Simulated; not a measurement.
LuBrO:
```
LuBrO
1.0
    3.75757     0.00000     0.00000
    0.00000     3.75757     0.00000
    0.00000     0.00000     8.29155
Lu Br O
2 2 2
Cartesian
  0.00000   1.87878   3.02881
  1.87878   0.00000   5.26275
  1.87878   0.00000   1.38751
  0.00000   1.87878   6.90404
  0.00000   0.00000   4.14578
  1.87878   1.87878   4.14578
```

Relaxed with PBE+D3(BJ).

### Question
Give the Bader charges and basin volumes of the independent atoms, PBE+D3(BJ) in a plane-wave PAW code.

### Answer


| atom | Bader charge (e) | Bader volume (Å³) |
|---|---|---|
| Lu1 | +2.09 | 13.3 |
| Br3 | -0.74 | 33.5 |
| O5 | -1.35 | 11.7 |

Space group P4/nmm. A phase with this formula and space group has been measured at room temperature (as given in COD 2214421: Acta Crystallographica Section E 63, i156 (2007)). The cell was relaxed with PBE+D3(BJ) under the symmetry of its start; whether a distortion lowers the energy is not shown. Scalar-relativistic: spin–orbit coupling is off unless named, which matters more the heavier the elements.

Potentials: the later of the program's two PAW sets.
